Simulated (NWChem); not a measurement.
Ionisation of phenol (C6H6O)

```xyz
13

O     -2.2683     0.4225     0.0000
C     -0.9356     0.1555     0.0000
C     -0.0513     1.2449     0.0000
C      1.3253     1.0204     0.0000
C      1.8389    -0.2823     0.0000
C      0.9545    -1.3640     0.0000
C     -0.4272    -1.1516     0.0000
H     -2.7625    -0.4077     0.0000
H     -0.4652     2.2554     0.0000
H      2.0065     1.8755     0.0000
H      2.9180    -0.4511     0.0000
H      1.3388    -2.3874     0.0000
H     -1.1164    -2.0026     0.0000
```
Charge 0, spin multiplicity 1.

All runs are NWChem calculations. The geometry was optimised at B3LYP/def2-SVP, held to Cs symmetry and with no frequency check, so it may be a saddle point. It is one conformer; others weren't searched.

Basis set: def2-SVP. −ε marks an orbital energy of the parent.

B3LYP has NWChem's definition, with VWN1-RPA local correlation.

### Question
One of these methods gave a first vertical ionisation energy of 7.88 eV. Which?
A) −ε(HOMO) of BHandHLYP
B) −ε(HOMO) of HF
C) −ε(HOMO) of B3LYP
D) evGW0@PBE0

### Answer
D, evGW0@PBE0. The others give 8.58 (−ε(HOMO) of HF), 6.16 (−ε(HOMO) of B3LYP), 7.30 (−ε(HOMO) of BHandHLYP).
